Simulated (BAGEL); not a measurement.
# One shape, several levels: SOF2 (thionyl fluoride)

Aim: a comparison of 4 runs (B3LYP/6-31G*, B3LYP/aug-cc-pVDZ, PBE0/aug-cc-pVDZ, RI-MP2/aug-cc-pVDZ) of SOF2 (thionyl fluoride). 

The calculation is run with BAGEL 1.2.2.

16 further runs of the same task are left out: 1 that didn't finish, 15 set aside as unsound or not needed.

## 1. The structure to begin with

The species is SOF2 (4 atoms), meant as a singlet with charge 0. As SMILES, `O=S(F)F`. Geometry: relaxed at PBE0-D4/def2-TZVP.

Bond lengths: O1–S2 1.419 Å, S2–F3 1.588 Å, S2–F4 1.588 Å. Angles: O1–S2–F3 106.5°, O1–S2–F4 106.4°, F3–S2–F4 93.0°.

## 2. A single-point energy at B3LYP/6-31G(d) (density fitting with qzvpp-jkfit, spherical functions) (run 1)

File input.json:

```json
{ "bagel": [

{
  "title": "molecule",
  "basis": "6-31gs.json",
  "df_basis": "qzvpp-jkfit",
  "angstrom": true,
  "geometry": [
    { "atom": "O", "xyz": [       0.932400,       0.066600,      -1.017800 ] },
    { "atom": "S", "xyz": [      -0.151300,      -0.426200,      -0.245700 ] },
    { "atom": "F", "xyz": [      -1.124400,       0.804200,       0.000400 ] },
    { "atom": "F", "xyz": [       0.343300,      -0.444600,       1.263100 ] }
  ]
},

{ "title": "ks", "xc_func": "b3lyp" },

{ "title": "print", "file": "orbitals.molden", "orbitals": true }

]}
```

The basis set 6-31G* is read from a file made from the Basis Set Exchange's data (not shown).

On the command line:

```
BAGEL_NUM_THREADS=1 BAGEL input.json > input.out
```

Standard output:

```text
* using 1 threads per process

  ===============================================================
  ===============================================================

  *** Geometry ***

  { "atom" : "O", "xyz" : [      1.761981,      0.125856,     -1.923363 ] },
  { "atom" : "S", "xyz" : [     -0.285916,     -0.805401,     -0.464306 ] },
  { "atom" : "F", "xyz" : [     -2.124808,      1.519718,      0.000756 ] },
  { "atom" : "F", "xyz" : [      0.648743,     -0.840172,      2.386913 ] },

  Number of auxiliary basis functions:      359

  Since a DF basis is specified, we compute 2- and 3-index integrals:
    o Being stored without compression. Storage requirement is 0.010 GB

  Number of basis functions:       60
  Number of electrons      :       42

    * METHOD: MOLECULE                             0.08

  *** Kohn-Sham DFT ***

    * Removing 6264 points whose weight is below 1.00e-10
    * Grid points: 53360

  === Nuclear Repulsion ===
   193.9295171332

       - DIIS with orbital gradients will be used.

  === KS iteration (b3lyp / 6-31gs.json) ===
      0       -646.57462759          0.16518004           0.11
      1       -593.41083157          0.32842064           0.09
      2       -625.38335952          0.20479447           0.08
      3       -640.98330549          0.25876901           0.08
      4       -672.17862414          0.05503759           0.08
      5       -671.60917417          0.07520512           0.08
      6       -672.64306505          0.03666952           0.08
      7       -672.97327928          0.01534864           0.08
      8       -673.02968417          0.00457555           0.08
      9       -673.03321419          0.00263361           0.10
     10       -673.03516146          0.00039833           0.13
     11       -673.03520455          0.00003854           0.08
     12       -673.03520450          0.00003978           0.08
     13       -673.03520496          0.00000741           0.08
     14       -673.03520497          0.00000276           0.08
     15       -673.03520497          0.00000133           0.08
     16       -673.03520497          0.00000042           0.08
     17       -673.03520497          0.00000013           0.08
     18       -673.03520497          0.00000002           0.08
     19       -673.03520497          0.00000002           0.08
     20       -673.03520497          0.00000000           0.08
    * SCF iteration converged.

    * Permanent dipole moment:
           (    0.460323,     0.497709,    -0.042628) a.u.

    * METHOD: KS                                   1.95

    * METHOD: PRINT                                0.00

  ===============================================================
```

Run time: 2.3 s. Hardware: 1 thread of Intel Xeon 6975P-C (Granite Rapids), shared host; peak memory 0.19 GiB.

## 3. A single-point energy at B3LYP/aug-cc-pVDZ (density fitting with qzvpp-jkfit) (run 2)

File dft.json:

```json
{ "bagel" : [

{
  "title" : "molecule",
  "basis" : "aug-cc-pvdz.json",
  "df_basis" : "qzvpp-jkfit",
  "angstrom" : true,
  "geometry" : [
    { "atom" : "O", "xyz" : [    0.932400,    0.066600,   -1.017800 ] },
    { "atom" : "S", "xyz" : [   -0.151300,   -0.426200,   -0.245700 ] },
    { "atom" : "F", "xyz" : [   -1.124400,    0.804200,    0.000400 ] },
    { "atom" : "F", "xyz" : [    0.343300,   -0.444600,    1.263100 ] }
  ]
},
{ "title" : "ks", "xc_func" : "b3lyp" },
{ "title" : "print", "file" : "orbitals.molden", "orbitals" : true }

]}
```

The basis set aug-cc-pVDZ is read from a file made from the Basis Set Exchange's data (not shown).

On the command line:

```
BAGEL_NUM_THREADS=1 BAGEL dft.json > dft.out
```

Standard output:

```text
* using 1 threads per process

  ===============================================================
  ===============================================================

  *** Geometry ***

  { "atom" : "O", "xyz" : [      1.761981,      0.125856,     -1.923363 ] },
  { "atom" : "S", "xyz" : [     -0.285916,     -0.805401,     -0.464306 ] },
  { "atom" : "F", "xyz" : [     -2.124808,      1.519718,      0.000756 ] },
  { "atom" : "F", "xyz" : [      0.648743,     -0.840172,      2.386913 ] },

  Number of auxiliary basis functions:      359

  Since a DF basis is specified, we compute 2- and 3-index integrals:
    o Being stored without compression. Storage requirement is 0.026 GB

  Number of basis functions:       96
  Number of electrons      :       42

    * METHOD: MOLECULE                             0.10

  *** Kohn-Sham DFT ***

    * Removing 6264 points whose weight is below 1.00e-10
    * Grid points: 53360

  === Nuclear Repulsion ===
   193.9295171332

       - DIIS with orbital gradients will be used.

  === KS iteration (b3lyp / aug-cc-pvdz.json) ===
      0       -644.64644246          0.10727199           0.18
      1       -583.70279846          0.21018615           0.17
      2       -626.71977699          0.17956337           0.17
      3       -669.40587491          0.07371692           0.17
      4       -671.86160458          0.04360065           0.25
      5       -672.16215772          0.04211222           0.17
      6       -672.94736841          0.01634032           0.17
      7       -673.05049318          0.00925284           0.17
      8       -673.06638012          0.00806736           0.17
      9       -673.10735048          0.00055297           0.17
     10       -673.10748964          0.00016122           0.19
     11       -673.10750331          0.00003829           0.18
     12       -673.10750410          0.00001544           0.17
     13       -673.10750426          0.00000250           0.17
     14       -673.10750426          0.00000083           0.17
     15       -673.10750426          0.00000013           0.16
     16       -673.10750426          0.00000006           0.16
     17       -673.10750426          0.00000010           0.15
     18       -673.10750426          0.00000001           0.15
    * SCF iteration converged.

    * Permanent dipole moment:
           (    0.442901,     0.518300,    -0.002008) a.u.

    * METHOD: KS                                   3.52

    * METHOD: PRINT                                0.01

  ===============================================================
```

Run time: 3.9 s. Hardware: 1 thread of Intel Xeon 6975P-C (Granite Rapids), shared host; peak memory 0.26 GiB.

Run 3 isn't shown in full; the table further down has it.

## 4. The energy at RI-MP2/aug-cc-pVDZ (density fitting with qzvpp-jkfit) (run 4)

File calc.json:

```json
{ "bagel" : [

{
  "title" : "molecule",
  "basis" : "aug-cc-pvdz.json",
  "df_basis" : "qzvpp-jkfit",
  "angstrom" : true,
  "geometry" : [
    { "atom" : "O", "xyz" : [       0.932400,       0.066600,      -1.017800 ] },
    { "atom" : "S", "xyz" : [      -0.151300,      -0.426200,      -0.245700 ] },
    { "atom" : "F", "xyz" : [      -1.124400,       0.804200,       0.000400 ] },
    { "atom" : "F", "xyz" : [       0.343300,      -0.444600,       1.263100 ] }
  ]
},

{ "title" : "hf" },

{ "title" : "mp2", "ncore" : 8 }

]}
```

The basis set aug-cc-pVDZ is read from a file made from the Basis Set Exchange's data (not shown).

On the command line:

```
BAGEL_NUM_THREADS=1 BAGEL calc.json > calc.out
```

Standard output:

```text
* using 1 threads per process

  ===============================================================
  ===============================================================

  *** Geometry ***

  { "atom" : "O", "xyz" : [      1.761981,      0.125856,     -1.923363 ] },
  { "atom" : "S", "xyz" : [     -0.285916,     -0.805401,     -0.464306 ] },
  { "atom" : "F", "xyz" : [     -2.124808,      1.519718,      0.000756 ] },
  { "atom" : "F", "xyz" : [      0.648743,     -0.840172,      2.386913 ] },

  Number of auxiliary basis functions:      359

  Since a DF basis is specified, we compute 2- and 3-index integrals:
    o Being stored without compression. Storage requirement is 0.026 GB

  Number of basis functions:       96
  Number of electrons      :       42

    * METHOD: MOLECULE                             0.10

  *** RHF ***

  === Nuclear Repulsion ===
   193.9295171332

      * DIIS with orbital gradients will be used.

  === RHF iteration (aug-cc-pvdz.json) ===
      0       -670.89957032          0.02082789           0.04
      1       -671.06660092          0.01740165           0.04
      2       -671.23504509          0.00157871           0.03
      3       -671.23734041          0.00070916           0.03
      4       -671.23783974          0.00021279           0.03
      5       -671.23791598          0.00007296           0.03
      6       -671.23792669          0.00002136           0.03
      7       -671.23792736          0.00000441           0.04
      8       -671.23792739          0.00000179           0.03
      9       -671.23792740          0.00000084           0.03
     10       -671.23792740          0.00000033           0.03
     11       -671.23792740          0.00000017           0.03
     12       -671.23792740          0.00000007           0.03
     13       -671.23792740          0.00000002           0.03
     14       -671.23792740          0.00000001           0.03
    * SCF iteration converged.

    * Permanent dipole moment:
           (    0.547133,     0.623538,    -0.019061) a.u.

    * METHOD: HF                                   0.60

  *** RHF ***

  === Nuclear Repulsion ===
   193.9295171332

      * DIIS with orbital gradients will be used.

  === RHF iteration (aug-cc-pvdz.json) ===
      0       -671.23792740          0.00000000           0.03
    * SCF iteration converged.

    * Permanent dipole moment:
           (    0.547133,     0.623537,    -0.019061) a.u.

  === DF-MP2 calculation ===

    * freezing 8 orbitals
    * 3-index integral transformation done
    * assembly done

      MP2 correlation energy:   -0.7643041077      0.02

      MP2 total energy:       -672.0022315047

    * METHOD: MP2                                  0.10

  ===============================================================
```

It took 1.1 s on 1 thread of Intel Xeon 6975P-C (Granite Rapids), shared host; peak memory 0.094 GiB.

## 5. The series

```csv
run,level,frozen core orbitals,energy (Eh),dipole moment (D),HOMO energy (eV),LUMO energy (eV),wall time
1,"B3LYP/6-31G* (density fitting with qzvpp-jkfit, spherical functions)",–,-673.035205,1.73,-9.02,-0.94,2.3 s
2,B3LYP/aug-cc-pVDZ (density fitting with qzvpp-jkfit),–,-673.107504,1.73,-9.51,-1.63,3.9 s
3,PBE0/aug-cc-pVDZ (density fitting with qzvpp-jkfit),–,-672.694059,1.69,-9.72,-1.33,4.2 s
4,RI-MP2/aug-cc-pVDZ (density fitting with qzvpp-jkfit),8,-672.002232,–,–,–,1.1 s
```

## 6. Summary of results

| quantity | value |
| --- | --- |
| run 4: total energy | -672.00223 Eh |
| run 4: correlation energy (8 core orbitals frozen) | -764.3 mEh |

**Reading.** Over runs 1, 2, 3 the dipole moment (its size) runs from 1.69 D (PBE0/aug-cc-pVDZ) to 1.73 D (B3LYP/aug-cc-pVDZ). Over runs 1, 2, 3 the HOMO–LUMO gap runs from 7.87 eV (B3LYP/aug-cc-pVDZ) to 8.38 eV (PBE0/aug-cc-pVDZ). Totals of different functionals can't be ranked against each other. All runs together took 12 s, the longest 4.2 s.
